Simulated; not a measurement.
Input and output for C$_{3}$H$_{3}$NO (`C#COC=N`).

```yaml
crystal:
  periodic: [false, false, false]
  atoms:
    - {symbol: C, position_ang: [-0.126829, 1.195217, 1.545031]}
    - {symbol: C, position_ang: [0.472162, 0.512819, 0.764172]}
    - {symbol: O, position_ang: [1.127390, -0.225233, -0.079015]}
    - {symbol: C, position_ang: [0.374673, -0.867101, -1.066339]}
    - {symbol: N, position_ang: [-0.855125, -0.817037, -1.236756]}
    - {symbol: H, position_ang: [-0.632197, 1.807642, 2.252101]}
    - {symbol: H, position_ang: [1.056796, -1.438887, -1.686144]}
    - {symbol: H, position_ang: [-1.324768, -0.224519, -0.548950]}
basis:
  gaussian: {orbitals: pcseg-2}
hamiltonian: {xc: {name: r2SCAN50}, dispersion: d3bjatm}
scf: {lower_state_search: off}
output: {forces: true}
```

```sh
$ dft run in.yaml --threads 2 --pin off --events-out ev --progress --plain --max-ram 4352MiB
```

Shortened log:

```
Functional definition: r2SCAN50
1044 factors; their error is unknown
mean field evaluation 1: about -6685.2437 eV, gradient 5.0e1 eV
mean field evaluation 2: about -6685.2710 eV, gradient 4.9e1 eV
mean field evaluation 4: about -6690.2474 eV, gradient 2.7e0 eV
mean field evaluation 8: about -6690.2667 eV, gradient 1.1e-1 eV
mean field evaluation 16: about -6690.3310 eV, gradient 1.6e-4 eV
mean field -6690.33096332 eV, -245.8651280329 hartree, gradient 6.9e-6 eV, S^2 0.000000; 0 other end points of the search recorded, 0 dependent functions left out
reference -6690.33097062 eV, -245.8651283011 hartree; 18, 18 occupied and 174, 174 virtual orbitals, 1044 factors
Total energy: -6690.37979545 eV, -245.8669225804 hartree
Atom 0 at    -0.126829     1.195217     1.545031 Å, force     0.604639    -0.690308    -0.789918 eV/Å
Atom 1 at     0.472162     0.512819     0.764172 Å, force    -0.489227     0.554305     0.633607 eV/Å
Atom 2 at     1.127390    -0.225233    -0.079015 Å, force    -0.723832     0.025041    -0.106136 eV/Å
Atom 3 at     0.374673    -0.867101    -1.066339 Å, force    -0.401694     0.128335     0.091251 eV/Å
Atom 4 at    -0.855125    -0.817037    -1.236756 Å, force     0.825803     0.282557     0.529588 eV/Å
Atom 5 at    -0.632197     1.807642     2.252101 Å, force     0.175088    -0.214536    -0.248142 eV/Å
Atom 6 at     1.056796    -1.438887    -1.686144 Å, force    -0.265502     0.215210     0.231687 eV/Å
Atom 7 at    -1.324768    -0.224519    -0.548950 Å, force     0.274727    -0.300605    -0.341939 eV/Å
Dipole moment:     0.081488     0.093580     0.138527 e Å
Checks for a lower state left out: stability, starts, cluster_reference, orbital_swaps, neighbouring_geometries, increment
```

Run time 4.6 s (2 threads of an Arm Neoverse V1 on a shared host); peak host memory 0.39 GiB.
